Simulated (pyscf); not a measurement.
# Addition across a multiple bond or ene-type step: `[CH2]=[Se]` + `[H][H]` → `[CH3][SeH]`

Gas phase, singlet surface, charge 0. Bonds broken: H3–H6. Bonds formed: C1–H6, Se2–H3. Single points on ωB97X-D3(BJ)/def2-SVP structures (PySCF, gas phase).

Transition state (Å):

```xyz
6

C     -1.3134     0.0975    -0.0206
Se    -1.0661    -0.2462     1.8259
H     -0.2033    -0.5506    -0.1987
H     -2.1147    -0.4448    -0.5412
H     -1.1739     1.1283    -0.3741
H     -0.3652    -0.3578    -1.0431
```

One imaginary mode, 1340i cm⁻¹; descent along it reached the two sides named.

```json
[
 {"bond": "H3–H6", "change": "breaks", "reactant side (Å)": "0.761", "saddle": "0.881", "product side": "2.510"},
 {"bond": "C1–H6", "change": "forms", "reactant side (Å)": "3.7", "saddle": "1.467", "product side": "1.097"},
 {"bond": "Se2–H3", "change": "forms", "reactant side (Å)": "3.5", "saddle": "2.222", "product side": "1.465"}
]
```

Electronic energies relative to the separated reactants (kcal/mol):

| level | barrier | reaction energy | reverse barrier |
|---|---|---|---|
| ωB97X-D3(BJ)/def2-TZVP | 40.3 | -46.1 | 86.4 |
| PBE/def2-TZVP | 35.1 | -42.0 | 77.1 |
| r²SCAN/def2-TZVP | 36.4 | -43.9 | 80.3 |
| B3LYP-D3(BJ)/def2-TZVP | 40.1 | -41.6 | 81.7 |
| PBE0-D3(BJ)/def2-TZVP | 35.0 | -46.7 | 81.7 |
| M06-2X/def2-TZVP | 39.0 | -43.4 | 82.4 |
| ωB97M-D3(BJ)/def2-TZVP | 40.0 | -44.1 | 84.1 |
| HF/def2-TZVP | 46.6 | -44.6 | 91.2 |

With ωB97M-D3(BJ)/def2-TZVP energies and thermal terms (ideal gas, 1 atm, RRHO with modes under 100 cm⁻¹ raised to 100, one conformer, R ln 2 for chiral ones without a mode under 150 cm⁻¹), in kcal/mol:

```
T (K)   ΔH‡   ΔG‡     ΔH     ΔG
-----  ----  ----  -----  -----
298    41.9  49.9  -39.0  -31.4
600    40.9  58.6  -39.7  -23.4
900    40.6  67.5  -39.8  -15.2
1200   40.6  76.5  -39.5   -7.0
```

From the product side, CH₃• + SeH• lies, by one bond made or cut, 14.8 kcal/mol under this saddle at ωB97M-D3(BJ)/def2-TZVP. This saddle turned up in a search for another step; its sides and bond changes are read from the two ends of the descent. One saddle was located; it need not be the lowest between these sides. Elements up to Kr have no core potential and no relativistic terms here.
